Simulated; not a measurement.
Someone proposes this structure and relaxes it. Methylamine (intended: SMILES CN), all coordinates scaled by 1.25.

```xyz
7

C     -0.7034     0.1256    -0.0241
N      1.0581    -0.1230    -0.3675
H     -1.4211    -0.7534    -0.7775
H     -1.0449     1.3889    -0.3978
H     -1.0632    -0.0466     1.2938
H      1.4174    -1.2914    -0.0240
H      1.7571     0.7000     0.2971
```
Charge 0, spin multiplicity 1.

**Question.** What does the optimisation end at, by PBE-D3(BJ)/def2-TZVP, restricted?

**Answer.** After 8 energy evaluations the energy has fallen by 109.8 kcal/mol and the intended bonds are there. Against the start: Newly counted as bonds: C1–N2 (1.81 → 1.47 Å), C1–H3 (1.36 → 1.10 Å), C1–H4 (1.36 → 1.10 Å), C1–H5 (1.38 → 1.11 Å), N2–H6 (1.27 → 1.02 Å), N2–H7 (1.27 → 1.02 Å). The end point (Cs): minimum.

Final geometry:
```xyz
7

C     -0.5626     0.1002    -0.0173
N      0.8616    -0.0964    -0.3046
H     -1.1537    -0.6032    -0.6216
H     -0.8569     1.1140    -0.3252
H     -0.8618    -0.0309     1.0415
H      1.1496    -1.0353    -0.0232
H      1.4238     0.5517     0.2503
```

Bonds are judged by distance (1.2 times the sum of covalent radii, 1.32 for bridging hydrogen, 1.5 where pieces are held stiffly; atoms across a flat four-ring of two O, N, S or halogen bridges, and doubly bridged s-block atoms, are not joined).
